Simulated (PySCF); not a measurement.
# One shape, several levels: doublet BH5O+

Wanted: a comparison of 3 runs (UPBE0/STO-3G, UCISD/STO-3G, FCI/STO-3G) of doublet BH5O+. Input form: a Python script.

The results are computed with PySCF 2.14.0.

2 further runs of the same task are left out: 2 set aside as unsound or not needed.

### 1 The system as given

BH5O+ has 7 atoms, charge +1, and is taken as a doublet. SMILES of the parent species: `[H]B([H])([H])<-O`. The shape is that of a GFN2-xTB optimisation. That shape belongs to the parent species and isn't relaxed for this state.

Bond lengths: B1–O2 1.700 Å, O2–H3 0.963 Å, O2–H4 0.962 Å, B1–H5 1.182 Å, B1–H6 1.191 Å, B1–H7 1.182 Å. Angles: B1–O2–H3 102.2°, B1–O2–H4 102.2°, O2–B1–H5 103.7°, O2–B1–H6 104.3°, O2–B1–H7 103.7°, H3–O2–H4 109.6°, H5–B1–H6 114.2°, H5–B1–H7 114.8°, H6–B1–H7 114.2°.

### 2 A single-point energy at UPBE0/STO-3G (run 1)

Input file job.py:

```python
from pyscf import gto, dft

mol = gto.Mole()
mol.atom = '''
B      0.067800    -0.111690    -0.668890
O      0.100820    -0.146640     1.030730
H     -0.836060    -0.142600     1.252490
H      0.486320     0.708910     1.244780
H      1.210120    -0.068530    -0.970290
H     -0.544260     0.876330    -0.930190
H     -0.484730    -1.115770    -0.958620
'''
mol.charge = 1
mol.verbose = 4
mol.basis = 'sto-3g'
mol.spin = 1
mol.max_memory = 1860
mol.build()

mf = dft.UKS(mol, xc='pbe0')
mf.grids.level = 5
mf.conv_tol = 1e-10
mf.kernel()
if not mf.converged:
    mf = mf.newton().run(mf.mo_coeff, mf.mo_occ)

e_tot = mf.e_tot
print('E(%s) = %.9f' % ('PBE0', e_tot))
```

The run is started by

```
$ OMP_NUM_THREADS=1 python job.py
```

Output:

```text
PySCF version 2.14.0

[... 100 lines left out ...]
converged SCF energy = -101.212355820081  <S^2> = 0.75313832  2S+1 = 2.0031359
E(PBE0) = -101.212355820
```

It took 4.8 s on 1 thread of Arm Neoverse V1, shared host; peak memory 0.19 GiB.

### 3 A single-point energy at UCISD/STO-3G (run 2)

Input file input.py:

```python
from pyscf import gto, ci

mol = gto.M(
    atom='''
B        0.067800      -0.111690      -0.668890
O        0.100820      -0.146640       1.030730
H       -0.836060      -0.142600       1.252490
H        0.486320       0.708910       1.244780
H        1.210120      -0.068530      -0.970290
H       -0.544260       0.876330      -0.930190
H       -0.484730      -1.115770      -0.958620
''',
    basis='sto-3g',
    verbose=3,
    charge=1,
    max_memory=1860,
    spin=1,
)

mf = mol.UHF()
mf.conv_tol = 1e-10
mf.kernel()
if not mf.converged:
    mf = mf.newton().run(mf.mo_coeff, mf.mo_occ)

cisd = ci.CISD(mf, frozen=2)
cisd.kernel()
e_final = cisd.e_tot
print(f'total energy: {e_final:.8f} hartree')
```

The run is started by

```
$ OMP_NUM_THREADS=1 python input.py
```

Output:

```text
converged SCF energy = -100.737428906047  <S^2> = 0.76140847  2S+1 = 2.0113761
E(UCISD) = -100.8497534163733  E_corr = -0.1123245103261801
total energy: -100.84975342 hartree
```

Wall time 0.99 s (1 thread of Arm Neoverse V1, shared host); peak memory 0.12 GiB.

### 4 A single-point energy at FCI/STO-3G (run 3)

Input file job.py:

```python
from pyscf import gto, mcscf

mol = gto.Mole()
mol.atom = '''
B        0.067800      -0.111690      -0.668890
O        0.100820      -0.146640       1.030730
H       -0.836060      -0.142600       1.252490
H        0.486320       0.708910       1.244780
H        1.210120      -0.068530      -0.970290
H       -0.544260       0.876330      -0.930190
H       -0.484730      -1.115770      -0.958620
'''
mol.basis = 'sto-3g'
mol.charge = 1
mol.spin = 1
mol.verbose = 4
mol.max_memory = 1860
mol.build()

mf = mol.ROHF()
mf.conv_tol = 1e-10
mf.kernel()
if not mf.converged:
    mf = mf.newton().run(mf.mo_coeff, mf.mo_occ)

cas = mcscf.CASCI(mf, mf.mo_coeff.shape[-1] - 2, (mol.nelec[0] - 2, mol.nelec[1] - 2))  # full CI above the frozen core
cas.fix_spin_(ss=0.75)
cas.kernel()
etot = cas.e_tot
print('E = %.10f Eh' % etot)
```

The run is started by

```
$ OMP_NUM_THREADS=1 python job.py
```

Output:

```text
PySCF version 2.14.0

[... 67 lines left out ...]
converged SCF energy = -100.733836427088
[... 1 line left out ...]
******** <class 'pyscf.mcscf.casci.CASCI'> ********
CAS (7e+6e, 13o), ncore = 2, nvir = 0
natorb = False
canonicalization = True
sorting_mo_energy = False
******** <class 'pyscf.fci.addons.SpinPenaltyFCISolver'> ********
max. cycles = 200
conv_tol = 1e-08
davidson only = True
linear dependence = 1e-12
level shift = 0.001
max iter space = 12
nroots = 1
pspace_size = 400
spin = None
Density matrix diagonal elements [1.99044157 1.97530721 1.97441458 1.96567711 1.96939457 1.96683292
 1.02524442 0.0269728  0.02497801 0.02399404 0.01434812 0.02301907
 0.01937559]
CASCI converged
CASCI E = -100.858072880490  E(CI) = -44.8998822820778  S^2 = 0.7500000
E = -100.8580728805 Eh
```

Run time: 2.3 min. Hardware: 1 thread of Arm Neoverse V1, shared host; peak memory 0.76 GiB.

### 5 Overview of the runs

| run | level | integration grid | frozen core orbitals | energy (Eh) | HOMO energy (eV) | LUMO energy (eV) | ⟨S²⟩ | wall time |
| --- | --- | --- | --- | --- | --- | --- | --- | --- |
| 1 | UPBE0/STO-3G | 5 | – | -101.212356 | -15.69 | -13.20 | 0.753 | 4.8 s |
| 2 | UCISD/STO-3G | – | 2 | -100.849753 | -19.31 | -9.03 | 0.761 | 0.99 s |
| 3 | FCI/STO-3G | – | 2 | -100.858073 | – | – | – | 2.3 min |

### 6 Outcome

| quantity | value |
| --- | --- |
| run 3: total energy | -100.85807 Eh |
| run 3: correlation energy (2 core orbitals frozen) | -124.2 mEh |

What this shows: Against full CI in this basis: UCISD +8.3 mEh. In runs 1, 2, 3 the basis is minimal, so the values are rough. All runs together took 2.4 min, the longest 2.3 min.
